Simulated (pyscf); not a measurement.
`[CH3][CH]([F])[F]` + `[H]` [doublet] → `[CH3][CH][F]` [doublet] + `[FH]`, a concerted two-bond exchange (doublet surface; C–F, C–H broken, C–H, F–H formed). Single points on ωB97X-D3(BJ)/def2-SVP structures (PySCF, gas phase). Energies in kcal/mol from the separated reactants.

Small-basis levels: PySCF, no dispersion term, spherical d functions. AM1 to PM7: differences of heats of formation from MOPAC. GFN2-xTB: tblite. Open shells are spin-unrestricted. 

```csv
level,barrier,reaction energy
BP86/6-31G*,37.1,-5.4
B3LYP/LANL2DZ,33.5,-18.7
M06-2X/6-31G*,51.7,-1.3
B3LYP/6-311+G**,…,-20.9
GFN2-xTB,…,+12.5
AM1,49.8,-43.8
PM3,41.9,-37.4
ωB97M-D3(BJ)/def2-TZVP,…,-14.0
```

Q: Complete the blanks.

A: 
- B3LYP/6-311+G**, barrier: 38.4
- GFN2-xTB, barrier: 47.6
- ωB97M-D3(BJ)/def2-TZVP, barrier: 44.7

Against the last row the barrier runs from -11.2 (B3LYP/LANL2DZ) to +7.0 kcal/mol (M06-2X/6-31G*). ωB97M-D3(BJ)/def2-TZVP has limits of its own. On the product side the descent ends in a complex, 4.5 kcal/mol under the separated species and 63.6 kcal/mol under the saddle at ωB97X-D3(BJ)/def2-TZVP. From the product side, H₂C=CH–F + H• + HF lies, by one bond made or cut, 17.4 kcal/mol under this saddle at ωB97M-D3(BJ). Another saddle between the same species, by other bonds, lies lower (34.3 kcal/mol against 44.7 kcal/mol at ωB97M-D3(BJ)).
